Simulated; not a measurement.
We consider wurtzite BeO, described by PBE0 form with 10 % exact exchange (plane waves, PAW).

Run with plane-wave cutoff 460 eV, 12×12×6 k mesh (along the axes of the cell as run), Fermi–Dirac smearing 0.01 eV, scalar-relativistic PAW data made under PBE.

The cell is the one relaxed with PBEsol. Conventional cell: a = 2.6928 Å, b = 2.6928 Å, c = 4.3728 Å, α = 90.00°, β = 90.00°, γ = 120.00°.

```
CELL_PARAMETERS angstrom
      2.69280     0.00000     0.00000
     -1.34640     2.33204     0.00000
      0.00000     0.00000     4.37277
ATOMIC_POSITIONS crystal
  Be 0.33333 0.66667 0.99989
  Be 0.66667 0.33333 0.49989
  O  0.33333 0.66667 0.37761
  O  0.66667 0.33333 0.87761
```

### Question
List the 10 lowest band energies at Γ above −25 eV (eV, relative to the valence band maximum), grouping those that round alike.

### Answer
At Γ: -19.40, -17.53, -6.48, -1.05 (×2), -0.04 (×2), 0.00, 8.72, 12.80.

Note: the run warned that its exchange threshold was loose for the stress; cell and atoms aren't relaxed at this level (pressure 2.0 GPa).
